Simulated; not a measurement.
Born–Oppenheimer molecular dynamics of CH₅Al (7 atoms, charge 0, multiplicity 1). It starts from a rough guess of a transition structure, not a stationary point.

Method: UKS BHLYP-D4/def2-SVP.

* ensemble: NVE (velocity Verlet)
* time step: 0.5 fs
* steps asked: 150
* starting velocities drawn for: 300 K
* seed: 866661

Frames 5 fs apart, positions in Å.

Velocities at 15 fs (Å/ps):

```
Al -0.86 3.08 8.86
C 2.21 1.09 -15.73
H -47.78 -111.72 -41.13
H -1.56 -1.45 26.97
H 11.48 4.76 -31.24
H 5.23 18.82 0.67
H 29.18 -5.71 -4.90
```

```xyz
7
Properties=species:S:1:pos:R:3 time_fs=15 energy_less_start_eV=-1.122 T=2021
Al 0.111 0.353 1.746
C 0.207 -0.302 -0.716
H 0.698 0.567 -0.163
H -1.392 0.611 1.117
H 0.971 -0.631 -1.431
H -0.010 -1.117 0.046
H -0.700 0.052 -1.252
7
Properties=species:S:1:pos:R:3 time_fs=20 energy_less_start_eV=-1.147 T=2062
Al 0.107 0.369 1.795
C 0.213 -0.335 -0.817
H 0.706 0.461 -0.160
H -1.407 0.610 1.262
H 0.975 -0.630 -1.522
H 0.000 -1.049 -0.073
H -0.651 0.039 -1.304
7
Properties=species:S:1:pos:R:3 time_fs=25 energy_less_start_eV=-0.865 T=1637
Al 0.102 0.386 1.852
C 0.226 -0.364 -0.920
H 0.812 0.585 -0.246
H -1.460 0.615 1.389
H 1.007 -0.710 -1.621
H -0.068 -1.230 -0.234
H -0.711 0.054 -1.395
7
Properties=species:S:1:pos:R:3 time_fs=30 energy_less_start_eV=-0.911 T=1701
Al 0.098 0.405 1.915
C 0.244 -0.377 -1.003
H 0.702 0.355 -0.590
H -1.507 0.609 1.490
H 0.958 -0.764 -1.724
H -0.060 -1.239 -0.486
H -0.613 0.009 -1.474
7
Properties=species:S:1:pos:R:3 time_fs=35 energy_less_start_eV=-0.752 T=1463
Al 0.092 0.424 1.979
C 0.249 -0.426 -1.130
H 0.887 0.555 -0.491
H -1.504 0.591 1.578
H 0.907 -0.805 -1.931
H -0.069 -1.311 -0.475
H -0.643 0.014 -1.682
7
Properties=species:S:1:pos:R:3 time_fs=40 energy_less_start_eV=-0.871 T=1652
Al 0.086 0.444 2.046
C 0.265 -0.442 -1.248
H 0.722 0.178 -0.709
H -1.487 0.564 1.646
H 0.903 -0.826 -2.056
H -0.017 -1.183 -0.527
H -0.572 -0.028 -1.731
7
Properties=species:S:1:pos:R:3 time_fs=45 energy_less_start_eV=-0.924 T=1726
Al 0.082 0.463 2.114
C 0.265 -0.490 -1.393
H 0.930 0.350 -0.644
H -1.511 0.537 1.690
H 0.959 -0.906 -2.117
H -0.044 -1.235 -0.613
H -0.664 0.015 -1.786
7
Properties=species:S:1:pos:R:3 time_fs=50 energy_less_start_eV=-1.413 T=2466
Al 0.078 0.483 2.182
C 0.277 -0.505 -1.488
H 0.850 0.213 -0.986
H -1.534 0.507 1.724
H 0.976 -0.985 -2.225
H -0.067 -1.324 -0.830
H -0.589 -0.005 -1.849
7
Properties=species:S:1:pos:R:3 time_fs=55 energy_less_start_eV=-1.254 T=2231
Al 0.072 0.503 2.250
C 0.286 -0.549 -1.587
H 0.981 0.309 -1.098
H -1.508 0.475 1.765
H 0.842 -0.986 -2.388
H -0.071 -1.379 -0.996
H -0.566 -0.024 -2.075
7
Properties=species:S:1:pos:R:3 time_fs=60 energy_less_start_eV=-1.276 T=2265
Al 0.066 0.523 2.317
C 0.295 -0.571 -1.703
H 0.976 0.189 -1.168
H -1.476 0.440 1.805
H 0.821 -1.023 -2.631
H -0.071 -1.393 -0.997
H -0.518 -0.086 -2.224
7
Properties=species:S:1:pos:R:3 time_fs=65 energy_less_start_eV=-1.346 T=2367
Al 0.062 0.542 2.385
C 0.306 -0.609 -1.843
H 0.964 0.037 -1.234
H -1.488 0.402 1.830
H 0.830 -1.047 -2.610
H -0.021 -1.274 -1.104
H -0.564 -0.071 -2.235
7
Properties=species:S:1:pos:R:3 time_fs=70 energy_less_start_eV=-0.889 T=1675
Al 0.057 0.562 2.452
C 0.301 -0.635 -1.971
H 1.065 0.099 -1.326
H -1.496 0.364 1.856
H 0.971 -1.210 -2.761
H -0.075 -1.399 -1.170
H -0.573 -0.022 -2.230
```

Of the whole run (75 fs, mean temperature of the second half 1928 K): The conserved energy stayed within 2.2 meV per atom of its start (net change -0.72 meV per atom), so the integration is sound. The kinetic energy rose, since the run started high on the potential surface and went downhill. It ends in pieces (AlH + CH4), so much of that is their flight and rotation, not heat. A run of 0.075 ps of so small a system gives no equilibrium averages. The orbitals were unrestricted but ended closed-shell.

The run took 4.5 min on 1 thread of Arm Neoverse V2, with other jobs on the host, peak memory 0.12 GiB.
